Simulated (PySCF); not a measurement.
# H2O: NMR shifts at several levels of theory

Aim: compute the NMR shifts of H2O (`O`) at several levels, and see how far they spread and what each costs.

Computed with PySCF 2.14.0, with density-fitted response routines of our own, on a single molecule in the gas phase. Atoms are numbered from 0 throughout.

### 1 The starting structure

3 atoms, charge 0, multiplicity 1; geometry from: GFN2-xTB.

Bonds of the start (Å): O0–H1 0.96, O0–H2 0.96.

### 2 Shielding tensors: mPW1PW91/6-31G

The job: settings as JSON, then the geometry in Å.

```
{"job": {"kind": "nmr", "xc": "mPW1PW91", "basis": "6-31G", "pop": false}, "charge": 0, "multiplicity": 1}
O      0.004291     0.378521    -0.002555
H     -0.768585    -0.189524    -0.011120
H      0.775774    -0.191535     0.001121
```

Level: GIAO mPW1PW91/6-31G NMR shielding, non-relativistic, gas phase.

Run with:

```console
$ OMP_NUM_THREADS=1 python probes_run.py task.json out
```

The driver reads the jobs from task.json and runs them one after another.

Log:

```text
coarse grid: 2328 points
cycle   1  E = -76.2924177732  dE =  2.847e-02  |g| = 6.536e-01  |ddm| = 1.229e+00
cycle   2  E = -76.2396887656  dE =  5.273e-02  |g| = 8.530e-01  |ddm| = 1.028e+00
cycle   3  E = -76.3749953624  dE = -1.353e-01  |g| = 7.238e-03  |ddm| = 5.978e-01
cycle   4  E = -76.3750076594  dE = -1.230e-05  |g| = 5.264e-04  |ddm| = 6.999e-03
cycle   5  E = -76.3750077519  dE = -9.251e-08  |g| = 3.050e-05  |ddm| = 8.758e-04
final grid: 21952 points
cycle   6  E = -76.3645273429  dE = -4.321e-06  |g| = 3.549e-04  |ddm| = 3.912e-03
cycle   7  E = -76.3645273694  dE = -2.655e-08  |g| = 1.717e-04  |ddm| = 3.569e-04
cycle   8  E = -76.3645273723  dE = -2.892e-09  |g| = 1.235e-04  |ddm| = 1.930e-04
cycle   9  E = -76.3645273751  dE = -2.753e-09  |g| = 1.539e-06  |ddm| = 7.379e-05
cycle  10  E = -76.3645273751  dE = -9.521e-13  |g| = 1.162e-07  |ddm| = 2.999e-06
converged SCF energy = -76.3645273751

GIAO shielding tensors (ppm)
atom      isotropic    diamagn.    paramagn.     s11        s22        s33       span
  0 O      320.050     388.327     -68.276    296.120    317.182    346.849     50.729
  1 H       32.766      29.865       2.901     26.256     27.993     44.050     17.793
  2 H       32.765      29.863       2.903     26.255     27.993     44.048     17.792
```

Wall time 0.2 s (1 thread, shared host).

The references, computed at this level on geometries of the same kind, shield at (ppm): 1H TMS 33.11, 17O H2O 320.1. Their shielding less the atom's gives the shift. The references are single molecules in the gas phase, so shifts against H2O, NH3, PH3, H3PO4 or CFCl3 are not on the usual liquid scales and can be off by tens of ppm. This molecule is itself the reference for 17O, where its shift is zero by definition. Atoms listed in one row are averaged.

```tsv
atoms	environment	σ (ppm)	δ (ppm)
H1, H2	hydrogen on an oxygen	32.77	0.34
O0	oxygen bonded to 2 H	320.1	0.0
```

### 3 NMR shieldings: WP04/6-31G

The job: settings as JSON, then the geometry in Å.

```
{"job": {"kind": "nmr", "xc": "WP04", "basis": "6-31G", "pop": false}, "charge": 0, "multiplicity": 1}
O      0.004291     0.378521    -0.002555
H     -0.768585    -0.189524    -0.011120
H      0.775774    -0.191535     0.001121
```

Method: GIAO WP04/6-31G NMR shielding, non-relativistic, gas phase.

Log:

```text
coarse grid: 2328 points
cycle   1  E = -77.7820287642  dE =  9.241e-02  |g| = 8.998e-01  |ddm| = 1.302e+00
cycle   2  E = -77.5987343389  dE =  1.833e-01  |g| = 1.321e+00  |ddm| = 1.556e+00
cycle   3  E = -77.9366577442  dE = -3.379e-01  |g| = 1.713e-02  |ddm| = 1.024e+00
cycle   4  E = -77.9367302638  dE = -7.252e-05  |g| = 1.754e-03  |ddm| = 1.941e-02
cycle   5  E = -77.9367308379  dE = -5.742e-07  |g| = 6.917e-05  |ddm| = 1.113e-03
final grid: 21952 points
cycle   6  E = -77.9215198560  dE = -8.130e-06  |g| = 1.966e-03  |ddm| = 5.535e-03
cycle   7  E = -77.9215190771  dE =  7.789e-07  |g| = 2.903e-03  |ddm| = 3.187e-03
cycle   8  E = -77.9215206116  dE = -1.534e-06  |g| = 2.441e-05  |ddm| = 1.806e-03
cycle   9  E = -77.9215206117  dE = -1.591e-10  |g| = 1.645e-06  |ddm| = 2.093e-05
converged SCF energy = -77.9215206117

GIAO shielding tensors (ppm)
atom      isotropic    diamagn.    paramagn.     s11        s22        s33       span
  0 O      307.540     390.167     -82.628    281.027    301.074    340.517     59.490
  1 H       32.745      29.847       2.898     26.389     28.395     43.451     17.062
  2 H       32.744      29.845       2.899     26.388     28.394     43.450     17.061
```

It took 0.2 s on 1 thread, shared host.

In short: δ O0 0.0, H1 0.55 ppm (means over like atoms).

### 4 Shielding tensors: B97-2/6-31G

The job: settings as JSON, then the geometry in Å.

```
{"job": {"kind": "nmr", "xc": "B97-2", "basis": "6-31G", "pop": false}, "charge": 0, "multiplicity": 1}
O      0.004291     0.378521    -0.002555
H     -0.768585    -0.189524    -0.011120
H      0.775774    -0.191535     0.001121
```

Level: GIAO B97-2/6-31G NMR shielding, non-relativistic, gas phase.

Log:

```text
coarse grid: 2328 points
cycle   1  E = -76.2815084703  dE =  3.535e-02  |g| = 6.651e-01  |ddm| = 1.235e+00
cycle   2  E = -76.2192637410  dE =  6.224e-02  |g| = 8.868e-01  |ddm| = 1.076e+00
cycle   3  E = -76.3674529707  dE = -1.482e-01  |g| = 6.935e-03  |ddm| = 6.383e-01
cycle   4  E = -76.3674648225  dE = -1.185e-05  |g| = 5.226e-04  |ddm| = 7.352e-03
cycle   5  E = -76.3674649021  dE = -7.958e-08  |g| = 3.352e-05  |ddm| = 7.511e-04
final grid: 21952 points
cycle   6  E = -76.3597374090  dE = -2.590e-06  |g| = 1.063e-03  |ddm| = 4.591e-03
cycle   7  E = -76.3597372737  dE =  1.353e-07  |g| = 1.380e-03  |ddm| = 1.474e-03
cycle   8  E = -76.3597376188  dE = -3.450e-07  |g| = 2.025e-05  |ddm| = 8.818e-04
cycle   9  E = -76.3597376189  dE = -1.101e-10  |g| = 1.393e-06  |ddm| = 1.679e-05
converged SCF energy = -76.3597376189

GIAO shielding tensors (ppm)
atom      isotropic    diamagn.    paramagn.     s11        s22        s33       span
  0 O      318.326     388.368     -70.042    293.958    315.647    345.373     51.416
  1 H       32.844      29.925       2.920     26.363     28.141     44.030     17.668
  2 H       32.843      29.922       2.921     26.362     28.140     44.028     17.667
```

Run time: 0.1 s. Hardware: 1 thread, shared host.

In short: δ O0 0.0, H1 0.34 ppm (means over like atoms).

### 5 NMR shieldings: BHandHLYP/6-31G

The job: settings as JSON, then the geometry in Å.

```
{"job": {"kind": "nmr", "xc": "BHandHLYP", "basis": "6-31G", "pop": false}, "charge": 0, "multiplicity": 1}
O      0.004291     0.378521    -0.002555
H     -0.768585    -0.189524    -0.011120
H      0.775774    -0.191535     0.001121
```

Method: GIAO BHandHLYP/6-31G NMR shielding, non-relativistic, gas phase.

Log:

```text
coarse grid: 2328 points
cycle   1  E = -76.2866090346  dE = -2.190e-02  |g| = 5.715e-01  |ddm| = 1.212e+00
cycle   2  E = -76.2906929091  dE = -4.084e-03  |g| = 5.801e-01  |ddm| = 7.453e-01
cycle   3  E = -76.3510627006  dE = -6.037e-02  |g| = 8.236e-03  |ddm| = 3.686e-01
cycle   4  E = -76.3510876632  dE = -2.496e-05  |g| = 1.355e-03  |ddm| = 9.751e-03
cycle   5  E = -76.3510882878  dE = -6.246e-07  |g| = 8.368e-05  |ddm| = 1.638e-03
final grid: 21952 points
cycle   6  E = -76.3438535021  dE = -2.141e-06  |g| = 1.430e-03  |ddm| = 2.625e-03
cycle   7  E = -76.3438535463  dE = -4.418e-08  |g| = 1.450e-03  |ddm| = 1.909e-03
cycle   8  E = -76.3438539179  dE = -3.716e-07  |g| = 4.722e-05  |ddm| = 8.569e-04
cycle   9  E = -76.3438539191  dE = -1.172e-09  |g| = 3.879e-06  |ddm| = 8.281e-05
cycle  10  E = -76.3438539191  dE = -1.198e-11  |g| = 4.962e-07  |ddm| = 1.120e-05
converged SCF energy = -76.3438539191

GIAO shielding tensors (ppm)
atom      isotropic    diamagn.    paramagn.     s11        s22        s33       span
  0 O      322.287     388.833     -66.546    299.453    318.078    349.328     49.876
  1 H       32.653      29.805       2.848     26.091     27.785     44.082     17.992
  2 H       32.652      29.802       2.849     26.090     27.785     44.080     17.991
```

Run time: 0.1 s. Hardware: 1 thread, shared host.

Key values: δ O0 0.0, H1 0.66 ppm (means over like atoms).

### 6 Shielding tensors: CAM-B3LYP/6-31G

The job: settings as JSON, then the geometry in Å.

```
{"job": {"kind": "nmr", "xc": "CAM-B3LYP", "basis": "6-31G", "pop": false}, "charge": 0, "multiplicity": 1}
O      0.004291     0.378521    -0.002555
H     -0.768585    -0.189524    -0.011120
H      0.775774    -0.191535     0.001121
```

Level: GIAO CAM-B3LYP/6-31G NMR shielding, non-relativistic, gas phase.

Log:

```text
coarse grid: 2328 points
cycle   1  E = -76.2909747055  dE = -7.321e-03  |g| = 6.247e-01  |ddm| = 1.220e+00
cycle   2  E = -76.2798488023  dE =  1.113e-02  |g| = 7.012e-01  |ddm| = 8.473e-01
cycle   3  E = -76.3669364314  dE = -8.709e-02  |g| = 6.495e-03  |ddm| = 4.325e-01
cycle   4  E = -76.3669530259  dE = -1.659e-05  |g| = 1.540e-03  |ddm| = 1.066e-02
cycle   5  E = -76.3669535489  dE = -5.230e-07  |g| = 1.131e-04  |ddm| = 1.405e-03
final grid: 21952 points
cycle   6  E = -76.3561921316  dE = -3.916e-06  |g| = 2.018e-03  |ddm| = 3.687e-03
cycle   7  E = -76.3561920137  dE =  1.179e-07  |g| = 2.268e-03  |ddm| = 2.671e-03
cycle   8  E = -76.3561929099  dE = -8.962e-07  |g| = 4.433e-05  |ddm| = 1.313e-03
cycle   9  E = -76.3561929109  dE = -1.036e-09  |g| = 3.690e-06  |ddm| = 7.959e-05
cycle  10  E = -76.3561929109  dE = -1.388e-11  |g| = 6.517e-07  |ddm| = 1.401e-05
converged SCF energy = -76.3561929109

GIAO shielding tensors (ppm)
atom      isotropic    diamagn.    paramagn.     s11        s22        s33       span
  0 O      322.768     387.649     -64.880    300.166    319.799    348.340     48.174
  1 H       32.715      29.873       2.842     26.192     27.950     44.004     17.812
  2 H       32.714      29.871       2.843     26.191     27.950     44.002     17.811
```

It took 0.2 s on 1 thread, shared host.

In short: δ O0 0.0, H1 0.41 ppm (means over like atoms).

### 7 Shielding tensors: wB97X-D/6-31G

The job: settings as JSON, then the geometry in Å.

```
{"job": {"kind": "nmr", "xc": "wB97X-D", "basis": "6-31G", "pop": false}, "charge": 0, "multiplicity": 1}
O      0.004291     0.378521    -0.002555
H     -0.768585    -0.189524    -0.011120
H      0.775774    -0.191535     0.001121
```

Level: GIAO wB97X-D/6-31G NMR shielding, non-relativistic, gas phase.

Log:

```text
coarse grid: 2328 points
cycle   1  E = -76.3002177967  dE = -2.902e-02  |g| = 6.154e-01  |ddm| = 1.219e+00
cycle   2  E = -76.3052696985  dE = -5.052e-03  |g| = 6.251e-01  |ddm| = 7.647e-01
cycle   3  E = -76.3740837708  dE = -6.881e-02  |g| = 9.025e-03  |ddm| = 3.705e-01
cycle   4  E = -76.3741122634  dE = -2.849e-05  |g| = 1.016e-03  |ddm| = 1.195e-02
cycle   5  E = -76.3741126245  dE = -3.611e-07  |g| = 1.505e-04  |ddm| = 1.496e-03
final grid: 21952 points
cycle   6  E = -76.3631142447  dE = -5.756e-06  |g| = 3.563e-03  |ddm| = 5.700e-03
cycle   7  E = -76.3631143596  dE = -1.149e-07  |g| = 3.445e-03  |ddm| = 3.933e-03
cycle   8  E = -76.3631164750  dE = -2.115e-06  |g| = 1.570e-04  |ddm| = 2.107e-03
cycle   9  E = -76.3631164843  dE = -9.319e-09  |g| = 1.481e-05  |ddm| = 2.796e-04
cycle  10  E = -76.3631164845  dE = -1.833e-10  |g| = 1.635e-06  |ddm| = 5.653e-05
converged SCF energy = -76.3631164845

GIAO shielding tensors (ppm)
atom      isotropic    diamagn.    paramagn.     s11        s22        s33       span
  0 O      321.666     388.712     -67.046    297.168    318.039    349.789     52.621
  1 H       32.739      29.938       2.801     26.207     27.909     44.099     17.892
  2 H       32.737      29.935       2.803     26.206     27.909     44.097     17.891
```

Wall time 0.2 s (1 thread, shared host).

Key values: δ O0 0.0, H1 0.43 ppm (means over like atoms).

(Part 1 of 2 ends here.)
